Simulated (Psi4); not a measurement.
# AlNH3O (SMILES [NH2][Al][OH]): U-wB97X-D/6-31G (sweep point 3)

Aim: the vertical ionisation energy of AlNH3O at U-wB97X-D/6-31G (sweep point 3), from 2 runs. 

The calculation is run with Psi4 1.11.

## (1) The structure to begin with

AlNH3O: 6 atoms, total charge 0, spin state doublet. SMILES: `[NH2][Al][OH]`. The shape is that of a PBE0-D4/def2-TZVP optimisation. This is one conformer, not always the lowest.

Bond lengths: N1–Al2 1.769 Å, Al2–O3 1.705 Å, N1–H4 1.009 Å, N1–H5 1.006 Å, O3–H6 0.956 Å. Angles: N1–Al2–O3 116.1°, Al2–N1–H4 124.1°, Al2–N1–H5 125.0°, Al2–O3–H6 122.8°, H4–N1–H5 110.9°.

## (2) The energy at U-wB97X-D/6-31G (sweep point 3)

input.in

```
memory 1600 mb

molecule {
  0 2
  N     -1.74591797     0.45391222    -1.43770364
  Al     1.12476499     1.13629232     0.13360364
  O      2.25652197    -1.16879561     2.08096641
  H     -2.71043418    -1.17843321    -1.24192801
  H     -2.63560103     1.62818803    -2.63956945
  H      3.79022369    -0.99229519     3.01751468
  units au
  symmetry c1
}

set basis 6-31G
set reference uks
set puream true
set scf_type pk
set dft_radial_points 99
set dft_spherical_points 590
set maxiter 150

e, wfn = energy("wb97x-d", return_wfn=True)
```

The run is started by

```
$ psi4 input.in input.out -n 1
```

input.out:

```text
Psi4 1.11 release

   => Loading Basis Set <=

    Name: 6-31G
    Role: ORBITAL
    Keyword: BASIS

   => WB97X-D: Empirical Dispersion <=

    Chai and Head-Gordon Dispersion Correction

        s6 =       1.000000

         ---------------------------------------------------------
                                   SCF
                              UKS Reference
                        1 Threads,   1525 MiB Core
         ---------------------------------------------------------

  ==> Geometry <==

    Molecular point group: c1
    Full point group: C1

    Geometry (in Bohr), charge = 0, multiplicity = 2:

       Center              X                  Y                   Z               Mass
    ------------   -----------------  -----------------  -----------------  -----------------
         N           -2.419626956401     0.157701880528    -1.702468689717    14.003074004430
         AL           0.451056003599     0.840081980528    -0.131161409717    26.981538530000
         O            1.582812983599    -1.465005949472     1.816201360283    15.994914619570
         H           -3.384143166401    -1.474643549472    -1.506693059717     1.007825032230
         H           -3.309310016401     1.331977690528    -2.904334499717     1.007825032230
         H            3.116514703599    -1.288505529472     2.752749630283     1.007825032230

  Running in c1 symmetry.

  Rotational constants: A =      1.20143  B =      0.21392  C =      0.18159 [cm^-1]
  Rotational constants: A =  36018.08456  B =   6413.10813  C =   5443.82225 [MHz]
  Nuclear repulsion =   93.731213377113235

  Charge       = 0
  Multiplicity = 2
  Electrons    = 31
  Nalpha       = 16
  Nbeta        = 15

  ==> Algorithm <==

  SCF Algorithm Type is PK.
  DIIS enabled.
  MOM disabled.
  Fractional occupation disabled.
  Guess Type is SAD.
  Energy threshold   = 1.00e-06
  Density threshold  = 1.00e-06
  Integral threshold = 1.00e-12

  ==> Primary Basis <==

  Basis Set: 6-31G
    Blend: 6-31G
    Number of shells: 23
    Number of basis functions: 37
    Number of Cartesian functions: 37
    Spherical Harmonics?: true
    Max angular momentum: 1

  ==> DFT Potential <==

   => LibXC <=

    Version 7.1.2

   => Composite Functional: WB97X-D <=

    wB97X-D Hyb-GGA Exchange-Correlation Functional

    Deriv               =              1
    GGA                 =           TRUE
    Meta                =          FALSE

    Exchange Hybrid     =           TRUE
    MP2 Hybrid          =          FALSE

   => Exchange-Correlation Functionals <=

    1.0000   wB97X-D range-separated functional

   => Exact (HF) Exchange <=

    0.7780            HF,LR [omega = 0.2000]
    0.2220               HF

   => LibXC Density Thresholds  <==

    XC_HYB_GGA_XC_WB97X_D:  1.00E-14

   => Molecular Quadrature <=

    Radial Scheme          =       TREUTLER
    Pruning Scheme         =           NONE
    Nuclear Scheme         =       TREUTLER

    Blocking Scheme        =         OCTREE
    BS radius alpha        =              1
    Pruning alpha          =              1
    Radial Points          =             99
    Spherical Points       =            590
    Total Points           =         336312
    Total Blocks           =           2479
    Max Points             =            256
    Max Functions          =             36
    Weights Tolerance      =       1.00E-15

  ==> Integral Setup <==

  Using in-core PK algorithm.
   Calculation information:
      Number of atoms:                   6
      Number of AO shells:              23
      Number of primitives:             66
      Number of atomic orbitals:        37
      Number of basis functions:        37

      Integral cutoff                 1.00e-12
      Number of threads:                 1

  Performing in-core PK
  Using 742368 doubles for integral storage.
  We computed 35710 shell quartets total.
  Whereas there are 38226 unique shell quartets.

  Computing range-separated integrals for PK
  We computed 35710 wK shell quartets total.
  Whereas there are 38226 wK unique shell quartets.

  ==> DiskJK: Disk-Based J/K Matrices <==

    J tasked:                  Yes
    K tasked:                  Yes
    wK tasked:                 Yes
    Omega:               2.000E-01
    Memory [MiB]:              841
    Schwarz Cutoff:          1E-12

  Cached 100.0% of DFT collocation blocks in 0.295 [GiB].

  Minimum eigenvalue in the overlap matrix is 4.3146188744E-02.
  Reciprocal condition number of the overlap matrix is 1.0219680020E-02.
    Using symmetric orthogonalization.

  ==> Pre-Iterations <==

  SCF Guess: Superposition of Atomic Densities via on-the-fly atomic UHF (no occupation information).

   -------------------------
    Irrep   Nso     Nmo
   -------------------------
     A         37      37
   -------------------------
    Total      37      37
   -------------------------

  ==> Iterations <==

                        Total Energy        Delta E     RMS |[F,P]|

   @UKS iter SAD:  -373.26949022678360   -3.73269e+02   0.00000e+00
   @UKS iter   1:  -373.75193382405138   -4.82444e-01   2.54116e-02 DIIS/ADIIS
   @UKS iter   2:  -373.58430287606507    1.67631e-01   3.06437e-02 DIIS/ADIIS
   @UKS iter   3:  -374.12519290182576   -5.40890e-01   1.97192e-03 DIIS/ADIIS
   @UKS iter   4:  -374.12661022280662   -1.41732e-03   1.48253e-03 DIIS/ADIIS
   @UKS iter   5:  -374.12787167625623   -1.26145e-03   1.40505e-04 DIIS/ADIIS
   @UKS iter   6:  -374.12790441404314   -3.27378e-05   2.33584e-05 DIIS
   @UKS iter   7:  -374.12790665838332   -2.24434e-06   7.54221e-06 DIIS
   @UKS iter   8:  -374.12790687278175   -2.14398e-07   1.46013e-06 DIIS
   @UKS iter   9:  -374.12790688045624   -7.67449e-09   3.23997e-07 DIIS
  Energy and wave function converged.

  ==> Post-Iterations <==

   Electrons on quadrature grid:
      Nalpha   =   15.9999996739 ; deviation = -3.261e-07
      Nbeta    =   14.9999996890 ; deviation = -3.110e-07
      Ntotal   =   30.9999993629 ; deviation = -6.371e-07

   @Spin Contamination Metric:   1.748472883E-03
   @S^2 Expected:                7.500000000E-01
   @S^2 Observed:                7.517484729E-01
   @S   Expected:                5.000000000E-01
   @S   Observed:                5.000000000E-01

    Orbital Energies [Eh]
    ---------------------

    Alpha Occupied:

       1A    -56.196757     2A    -19.241609     3A    -14.409852
       4A     -4.264279     5A     -2.803642     6A     -2.803294
       7A     -2.800555     8A     -1.073307     9A     -0.918023
      10A     -0.587015    11A     -0.556653    12A     -0.494139
      13A     -0.424224    14A     -0.395522    15A     -0.328300
      16A     -0.271119

    Alpha Virtual:

      17A      0.062744    18A      0.100719    19A      0.128311
      20A      0.195815    21A      0.249463    22A      0.255502
      23A      0.261597    24A      0.264153    25A      0.401844
      26A      0.414027    27A      0.833406    28A      0.908333
      29A      0.931997    30A      1.024311    31A      1.032070
      32A      1.042928    33A      1.055275    34A      1.114739
      35A      1.238890    36A      1.342089    37A      1.553987

    Beta Occupied:

       1A    -56.194308     2A    -19.238782     3A    -14.408058
       4A     -4.261292     5A     -2.801508     6A     -2.799491
       7A     -2.797257     8A     -1.065446     9A     -0.914509
      10A     -0.582164    11A     -0.552542    12A     -0.481893
      13A     -0.401751    14A     -0.391907    15A     -0.326910

    Beta Virtual:

      16A     -0.045178    17A      0.073083    18A      0.108223
      19A      0.128944    20A      0.211740    21A      0.251890
      22A      0.261995    23A      0.265950    24A      0.278693
      25A      0.410424    26A      0.439675    27A      0.834801
      28A      0.915047    29A      0.935061    30A      1.026750
      31A      1.034312    32A      1.046939    33A      1.056883
      34A      1.119589    35A      1.243197    36A      1.345173
      37A      1.559584

    Final Occupation by Irrep:
              A
    DOCC [    15 ]
    SOCC [     1 ]
    NA   [    16 ]
    NB   [    15 ]

  @UKS Final Energy:  -374.12790688045624

   => Energetics <=

    Nuclear Repulsion Energy =             93.7312133771132352
    One-Electron Energy =                -703.7540093216700825
    Two-Electron Energy =                 261.0075823221944233
    DFT Exchange-Correlation Energy =     -25.1118626599058317
    Empirical Dispersion Energy =          -0.0008305981879761
    VV10 Nonlocal Energy =                  0.0000000000000000
    Total Energy =                       -374.1279068804562371

  UHF NO Occupations:
  HONO-2 :   14  A 1.9997245
  HONO-1 :   15  A 1.9995133
  HONO-0 :   16  A 1.0000000
  LUNO+0 :   17  A 0.0004867
  LUNO+1 :   18  A 0.0002755
  LUNO+2 :   19  A 0.0000929
  LUNO+3 :   20  A 0.0000064

Computation Completed

Properties will be evaluated at   0.000000,   0.000000,   0.000000 [a0]

Properties computed using the SCF density matrix

 Multipole Moments:

 ------------------------------------------------------------------------------------
     Multipole            Electronic (a.u.)      Nuclear  (a.u.)        Total (a.u.)
 ------------------------------------------------------------------------------------

 L = 1.  Multiply by 2.5417464519 to convert [e a0] to [Debye]
 Dipole X            :          2.1156412           -1.9880953            0.1275459
 Dipole Y            :          1.6061919           -1.1262401            0.4799518
 Dipole Z            :          0.5888877           -0.7510462           -0.1621585
 Magnitude           :                                                    0.5224147

 ------------------------------------------------------------------------------------

	total time  =          7 seconds =       0.12 minutes

    Psi4 run time: 0:00:07.57
```

Wall time 9 s (1 thread of Intel Xeon Platinum 8488C (Sapphire Rapids), shared host); peak memory 0.53 GiB.

## (3) The singlet cation at the same level

calc.inp

```
memory 1600 mb

molecule {
  1 1
  N     -1.74591797     0.45391222    -1.43770364
  Al     1.12476499     1.13629232     0.13360364
  O      2.25652197    -1.16879561     2.08096641
  H     -2.71043418    -1.17843321    -1.24192801
  H     -2.63560103     1.62818803    -2.63956945
  H      3.79022369    -0.99229519     3.01751468
  units bohr
  symmetry c1
}

set globals {
  reference rks
  puream true
  scf_type pk
  dft_radial_points 99
  dft_spherical_points 590
}

energy('wb97x-d/6-31G')
```

The run is started by

```
$ psi4 -n 1 calc.inp calc.out
```

calc.out:

```text
Psi4 1.11 release

   => Loading Basis Set <=

    Name: 6-31G
    Role: ORBITAL
    Keyword: BASIS

   => WB97X-D: Empirical Dispersion <=

    Chai and Head-Gordon Dispersion Correction

        s6 =       1.000000

         ---------------------------------------------------------
                                   SCF
                              RKS Reference
                        1 Threads,   1525 MiB Core
         ---------------------------------------------------------

  ==> Geometry <==

    Molecular point group: c1
    Full point group: C1

    Geometry (in Bohr), charge = 1, multiplicity = 1:

       Center              X                  Y                   Z               Mass
    ------------   -----------------  -----------------  -----------------  -----------------
         N           -2.419626956401     0.157701880528    -1.702468689717    14.003074004430
         AL           0.451056003599     0.840081980528    -0.131161409717    26.981538530000
         O            1.582812983599    -1.465005949472     1.816201360283    15.994914619570
         H           -3.384143166401    -1.474643549472    -1.506693059717     1.007825032230
         H           -3.309310016401     1.331977690528    -2.904334499717     1.007825032230
         H            3.116514703599    -1.288505529472     2.752749630283     1.007825032230

  Running in c1 symmetry.

  Rotational constants: A =      1.20143  B =      0.21392  C =      0.18159 [cm^-1]
  Rotational constants: A =  36018.08456  B =   6413.10813  C =   5443.82225 [MHz]
  Nuclear repulsion =   93.731213377113235

  Charge       = 1
  Multiplicity = 1
  Electrons    = 30
  Nalpha       = 15
  Nbeta        = 15

  ==> Algorithm <==

  SCF Algorithm Type is PK.
  DIIS enabled.
  MOM disabled.
  Fractional occupation disabled.
  Guess Type is SAD.
  Energy threshold   = 1.00e-06
  Density threshold  = 1.00e-06
  Integral threshold = 1.00e-12

  ==> Primary Basis <==

  Basis Set: 6-31G
    Blend: 6-31G
    Number of shells: 23
    Number of basis functions: 37
    Number of Cartesian functions: 37
    Spherical Harmonics?: true
    Max angular momentum: 1

  ==> DFT Potential <==

   => LibXC <=

    Version 7.1.2

   => Composite Functional: WB97X-D <=

    wB97X-D Hyb-GGA Exchange-Correlation Functional

    Deriv               =              1
    GGA                 =           TRUE
    Meta                =          FALSE

    Exchange Hybrid     =           TRUE
    MP2 Hybrid          =          FALSE

   => Exchange-Correlation Functionals <=

    1.0000   wB97X-D range-separated functional

   => Exact (HF) Exchange <=

    0.7780            HF,LR [omega = 0.2000]
    0.2220               HF

   => LibXC Density Thresholds  <==

    XC_HYB_GGA_XC_WB97X_D:  1.00E-14

   => Molecular Quadrature <=

    Radial Scheme          =       TREUTLER
    Pruning Scheme         =           NONE
    Nuclear Scheme         =       TREUTLER

    Blocking Scheme        =         OCTREE
    BS radius alpha        =              1
    Pruning alpha          =              1
    Radial Points          =             99
    Spherical Points       =            590
    Total Points           =         336312
    Total Blocks           =           2479
    Max Points             =            256
    Max Functions          =             36
    Weights Tolerance      =       1.00E-15

  ==> Integral Setup <==

  Using in-core PK algorithm.
   Calculation information:
      Number of atoms:                   6
      Number of AO shells:              23
      Number of primitives:             66
      Number of atomic orbitals:        37
      Number of basis functions:        37

      Integral cutoff                 1.00e-12
      Number of threads:                 1

  Performing in-core PK
  Using 742368 doubles for integral storage.
  We computed 35710 shell quartets total.
  Whereas there are 38226 unique shell quartets.

  Computing range-separated integrals for PK
  We computed 35710 wK shell quartets total.
  Whereas there are 38226 wK unique shell quartets.

  ==> DiskJK: Disk-Based J/K Matrices <==

    J tasked:                  Yes
    K tasked:                  Yes
    wK tasked:                 Yes
    Omega:               2.000E-01
    Memory [MiB]:              841
    Schwarz Cutoff:          1E-12

  Cached 100.0% of DFT collocation blocks in 0.295 [GiB].

  Minimum eigenvalue in the overlap matrix is 4.3146188744E-02.
  Reciprocal condition number of the overlap matrix is 1.0219680020E-02.
    Using symmetric orthogonalization.

  ==> Pre-Iterations <==

  SCF Guess: Superposition of Atomic Densities via on-the-fly atomic UHF (no occupation information).

   -------------------------
    Irrep   Nso     Nmo
   -------------------------
     A         37      37
   -------------------------
    Total      37      37
   -------------------------

  ==> Iterations <==

                        Total Energy        Delta E     RMS |[F,P]|

   @RKS iter SAD:  -373.26949022678360   -3.73269e+02   0.00000e+00
   @RKS iter   1:  -373.47023483388324   -2.00745e-01   2.40683e-02 ADIIS/DIIS
   @RKS iter   2:  -373.17641597321642    2.93819e-01   3.33043e-02 ADIIS/DIIS
   @RKS iter   3:  -373.82555404688151   -6.49138e-01   3.58768e-03 ADIIS/DIIS
   @RKS iter   4:  -373.83232270640082   -6.76866e-03   2.04125e-03 ADIIS/DIIS
   @RKS iter   5:  -373.83477967164112   -2.45697e-03   3.63263e-04 ADIIS/DIIS
   @RKS iter   6:  -373.83489965408944   -1.19982e-04   4.63157e-05 DIIS
   @RKS iter   7:  -373.83490510512325   -5.45103e-06   1.18718e-05 DIIS
   @RKS iter   8:  -373.83490577192765   -6.66804e-07   2.70175e-06 DIIS
   @RKS iter   9:  -373.83490579661327   -2.46856e-08   4.77859e-07 DIIS
  Energy and wave function converged.

  ==> Post-Iterations <==

   Electrons on quadrature grid:
      Ntotal   =   29.9999993489 ; deviation = -6.511e-07

    Orbital Energies [Eh]
    ---------------------

    Doubly Occupied:

       1A    -56.527697     2A    -19.503663     3A    -14.642966
       4A     -4.586780     5A     -3.126856     6A     -3.125256
       7A     -3.122412     8A     -1.322121     9A     -1.138480
      10A     -0.829335    11A     -0.772913    12A     -0.724009
      13A     -0.657389    14A     -0.638760    15A     -0.551842

    Virtual:

      16A     -0.310448    17A     -0.152835    18A     -0.096099
      19A     -0.061918    20A     -0.005638    21A      0.051048
      22A      0.058589    23A      0.066129    24A      0.078598
      25A      0.172287    26A      0.192734    27A      0.620546
      28A      0.684822    29A      0.733559    30A      0.802204
      31A      0.809554    32A      0.839509    33A      0.854100
      34A      0.897490    35A      1.011264    36A      1.126255
      37A      1.315136

    Final Occupation by Irrep:
              A
    DOCC [    15 ]
    NA   [    15 ]
    NB   [    15 ]

  @RKS Final Energy:  -373.83490579661327

   => Energetics <=

    Nuclear Repulsion Energy =             93.7312133771132352
    One-Electron Energy =                -695.5050444409887405
    Two-Electron Energy =                 252.8875949401549121
    DFT Exchange-Correlation Energy =     -24.9478390747047598
    Empirical Dispersion Energy =          -0.0008305981879761
    VV10 Nonlocal Energy =                  0.0000000000000000
    Total Energy =                       -373.8349057966132705

Computation Completed

Properties will be evaluated at   0.000000,   0.000000,   0.000000 [a0]

Properties computed using the SCF density matrix

 Multipole Moments:

 ------------------------------------------------------------------------------------
     Multipole            Electronic (a.u.)      Nuclear  (a.u.)        Total (a.u.)
 ------------------------------------------------------------------------------------

 L = 1.  Multiply by 2.5417464519 to convert [e a0] to [Debye]
 Dipole X            :          2.8221310           -1.9880953            0.8340358
 Dipole Y            :          2.8550783           -1.1262401            1.7288382
 Dipole Z            :          0.4179902           -0.7510462           -0.3330560
 Magnitude           :                                                    1.9481847

 ------------------------------------------------------------------------------------

	total time  =          5 seconds =       0.08 minutes

    Psi4 run time: 0:00:05.32
```

It took 6.6 s on 1 thread of Intel Xeon Platinum 8488C (Sapphire Rapids), shared host; peak memory 0.54 GiB.

## (4) Outcome

At U-wB97X-D/6-31G (sweep point 3):

```
                                          quantity          value
                      doublet AlNH3O: total energy  -374.12791 Eh
                     doublet AlNH3O: dipole moment         1.33 D
doublet AlNH3O: HOMO energy (highest over α and β)       -7.38 eV
 doublet AlNH3O: LUMO energy (lowest over α and β)       -1.23 eV
                 doublet AlNH3O: dispersion energy   -2.18 kJ/mol
                              doublet AlNH3O: ⟨S²⟩          0.752
                      singlet cation: total energy  -373.83491 Eh
                       singlet cation: HOMO energy      -15.02 eV
                       singlet cation: LUMO energy       -8.45 eV
                     singlet cation: HOMO–LUMO gap        6.57 eV
                 singlet cation: dispersion energy   -2.18 kJ/mol
vertical ionisation energy (to the singlet cation)       7.973 eV
```

**Reading.** The vertical ionisation energy comes to 7.97 eV (184 kcal/mol). Only the singlet of the ionised species was computed; a triplet could lie lower.
